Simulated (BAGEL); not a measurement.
# BNH4 (BH2(NH2)) at FCI/STO-3G (density fitting with qzvpp-jkfit)

Aim: the vertical ionisation energy of BNH4 (BH2(NH2)) at FCI/STO-3G (density fitting with qzvpp-jkfit), from 2 runs. 

The calculation is run with BAGEL 1.2.2.

1 further run of the same task is left out (it didn't finish).

## (1) The molecule

The species is BNH4 (6 atoms), meant as a singlet with charge 0. SMILES: `[H]B([H])N`. Geometry: relaxed at GFN2-xTB.

Bond lengths: B1–N4 1.378 Å, B1–H2 1.171 Å, B1–H3 1.171 Å, N4–H5 1.007 Å, N4–H6 1.007 Å. Angles: B1–N4–H5 123.8°, B1–N4–H6 123.7°, H2–B1–N4 118.8°, H3–B1–N4 119.0°, H5–N4–H6 112.5°, H2–B1–H3 122.1°.

## (2) The energy at FCI/STO-3G (density fitting with qzvpp-jkfit)

File input.json:

```json
{ "bagel": [

{
  "title": "molecule",
  "basis": "sto-3g",
  "df_basis": "qzvpp-jkfit",
  "angstrom": "true",
  "geometry": [
    { "atom": "B", "xyz": [       0.341950,       0.595150,       0.003650 ] },
    { "atom": "H", "xyz": [       1.330110,       0.674300,       0.627440 ] },
    { "atom": "H", "xyz": [      -0.078600,       1.496820,      -0.614110 ] },
    { "atom": "N", "xyz": [      -0.345390,      -0.598720,      -0.003870 ] },
    { "atom": "H", "xyz": [      -1.199300,      -0.750580,      -0.515060 ] },
    { "atom": "H", "xyz": [      -0.048780,      -1.416960,       0.501960 ] }
  ]
},

{ "title": "hf" },

{ "title": "fci", "nstate": 1, "ncore": 2 }

]}
```

On the command line:

```sh
BAGEL_NUM_THREADS=1 BAGEL input.json > input.out
```

The log of the run:

```text
* using 1 threads per process

  ===============================================================
  ===============================================================

  *** Geometry ***

  { "atom" : "B", "xyz" : [      0.646192,      1.124671,      0.006898 ] },
  { "atom" : "H", "xyz" : [      2.513544,      1.274242,      1.185690 ] },
  { "atom" : "H", "xyz" : [     -0.148532,      2.828580,     -1.160500 ] },
  { "atom" : "N", "xyz" : [     -0.652693,     -1.131417,     -0.007313 ] },
  { "atom" : "H", "xyz" : [     -2.266349,     -1.418391,     -0.973322 ] },
  { "atom" : "H", "xyz" : [     -0.092181,     -2.677666,      0.948567 ] },

  Number of auxiliary basis functions:      224

  Since a DF basis is specified, we compute 2- and 3-index integrals:
    o Being stored without compression. Storage requirement is 0.000 GB

  Number of basis functions:       14
  Number of electrons      :       16

    * METHOD: MOLECULE                             0.03

  *** RHF ***

  === Nuclear Repulsion ===
    32.5354765644

      * DIIS with orbital gradients will be used.

  === RHF iteration (sto-3g) ===
      0        -80.44474674          0.01561691           0.00
      1        -80.46405115          0.00429602           0.00
      2        -80.46548808          0.00135527           0.00
      3        -80.46562295          0.00013735           0.00
      4        -80.46562538          0.00003016           0.00
      5        -80.46562550          0.00000351           0.00
      6        -80.46562551          0.00000037           0.00
      7        -80.46562551          0.00000007           0.00
      8        -80.46562551          0.00000001           0.00
    * SCF iteration converged.

    * Permanent dipole moment:
           (    0.344658,     0.597450,     0.003427) a.u.

    * METHOD: HF                                   0.04

  ---------------------------
        FCI calculation
  ---------------------------

  Performs exactly the same way as Knowles & Handy 1984 CPL

  o alpha-beta strings
      length:          1848
  o size of the space
      determinant space:  853776
      spin-adapted space: 226512

  o single displacement lists (alpha)
      length:         38808
  o single displacement lists (beta)
      length:         38808

     guess   0:   closed 111111......         open ............

  === FCI iteration ===

      0  0       -80.46562551     5.20e-04      1.25
      1  0       -80.56997722     2.13e-04      1.25
      2  0       -80.58269666     9.38e-05      1.24
      3  0       -80.58534465     3.38e-05      1.25
      4  0       -80.58572340     1.38e-05      1.24
      5  0       -80.58577197     5.76e-06      1.24
      6  0       -80.58577811     2.14e-06      1.26
      7  0       -80.58577888     6.95e-07      1.23
      8  0       -80.58577897     2.32e-07      1.25
      9  0       -80.58577898     7.72e-08      1.27
     10  0       -80.58577898     2.39e-08      1.27
     11  0       -80.58577898     8.32e-09      1.26
     12  0       -80.58577898     2.88e-09      1.24
     13  0       -80.58577898     1.00e-09      1.26
     14  0       -80.58577898     3.40e-10      1.26
     15  0       -80.58577898     1.10e-10      1.27
     16  0 *     -80.58577898     3.90e-11      1.15

     * ci vector, state   0, <S^2> = 0.0000
       222222......     0.9619103419
       22222.2.....    -0.0941172632
       22222ba.....    -0.0628363990
       22222ab.....    -0.0628363990

    * METHOD: FCI                                 21.59

  ===============================================================
```

Wall time 22 s (1 thread of Arm Neoverse V2, shared host); peak memory 1.3 GiB.

## (3) The doublet cation, same level

File input.json:

```json
{ "bagel" : [

{
  "title" : "molecule",
  "basis" : "sto-3g",
  "df_basis" : "qzvpp-jkfit",
  "angstrom" : true,
  "geometry" : [
    { "atom" : "B", "xyz" : [       0.341950,       0.595150,       0.003650 ] },
    { "atom" : "H", "xyz" : [       1.330110,       0.674300,       0.627440 ] },
    { "atom" : "H", "xyz" : [      -0.078600,       1.496820,      -0.614110 ] },
    { "atom" : "N", "xyz" : [      -0.345390,      -0.598720,      -0.003870 ] },
    { "atom" : "H", "xyz" : [      -1.199300,      -0.750580,      -0.515060 ] },
    { "atom" : "H", "xyz" : [      -0.048780,      -1.416960,       0.501960 ] }
  ]
},

{
  "title" : "hf",
  "charge" : 2
},

{
  "title" : "fci",
  "nstate" : 1,
  "charge" : 1,
  "ncore" : 2,
  "nspin" : 1
}

]}
```

On the command line:

```sh
BAGEL_NUM_THREADS=1 BAGEL input.json > input.out
```

The log of the run:

```text
* using 1 threads per process

  ===============================================================
  ===============================================================

  *** Geometry ***

  { "atom" : "B", "xyz" : [      0.646192,      1.124671,      0.006898 ] },
  { "atom" : "H", "xyz" : [      2.513544,      1.274242,      1.185690 ] },
  { "atom" : "H", "xyz" : [     -0.148532,      2.828580,     -1.160500 ] },
  { "atom" : "N", "xyz" : [     -0.652693,     -1.131417,     -0.007313 ] },
  { "atom" : "H", "xyz" : [     -2.266349,     -1.418391,     -0.973322 ] },
  { "atom" : "H", "xyz" : [     -0.092181,     -2.677666,      0.948567 ] },

  Number of auxiliary basis functions:      224

  Since a DF basis is specified, we compute 2- and 3-index integrals:
    o Being stored without compression. Storage requirement is 0.000 GB

  Number of basis functions:       14
  Number of electrons      :       16

    * METHOD: MOLECULE                             0.03

  *** RHF ***

  === Nuclear Repulsion ===
    32.5354765644

      * DIIS with orbital gradients will be used.

  === RHF iteration (sto-3g) ===
      0        -79.08463794          0.05633229           0.00
      1        -78.80481580          0.08289106           0.00
      2        -79.26991446          0.02321354           0.00
[... 13 lines of this table left out ...]
     16        -79.32557778          0.00000001           0.00
    * SCF iteration converged.

    * Permanent dipole moment:
           (    0.284991,     0.497165,     0.001968) a.u.

    * METHOD: HF                                   0.04

  ---------------------------
        FCI calculation
  ---------------------------

  Performs exactly the same way as Knowles & Handy 1984 CPL

  o alpha-beta strings
      length:          1716
  o size of the space
      determinant space:  731808
      spin-adapted space: 339768

  o single displacement lists (alpha)
      length:         38808
  o single displacement lists (beta)
      length:         31680

     guess   0:   closed 11111.......         open .....1......

  === FCI iteration ===

      0  0       -80.07398408     6.09e-04      1.22
      1  0       -80.19936136     3.63e-04      1.07
      2  0       -80.24578120     1.45e-04      1.06
[... 16 lines of this table left out ...]
     19  0       -80.25607526     4.76e-10      1.10
    ** throwing out 1 trial vectors **
     20  0       -80.25607526     1.85e-10      1.14
    ** throwing out 1 trial vectors **
     21  0 *     -80.25607526     7.10e-11      1.07

     * ci vector, state   0, <S^2> = 0.7500
       22222a......    -0.7802474612
       2222a2......     0.5495647343
       2222baa.....     0.0817767540
       22a222......    -0.0643116106
       22a22a..b...    -0.0619460506
       2222.2a.....    -0.0548149096
       22222.a.....    -0.0538058190

    * METHOD: FCI                                 24.31

  ===============================================================
```

Wall time 25 s (1 thread of Arm Neoverse V2, shared host); peak memory 1.1 GiB.

## (4) Summary of results

At FCI/STO-3G (density fitting with qzvpp-jkfit), 2 core orbitals frozen:

| quantity | value |
| --- | --- |
| singlet BNH4: total energy | -80.58578 Eh |
| doublet cation: total energy | -80.25608 Eh |
| vertical ionisation energy (to the doublet cation) | 8.972 eV |

In words: Removing an electron at fixed nuclei costs 8.97 eV (207 kcal/mol). In a minimal basis such a difference can be off by several eV, whatever the method.
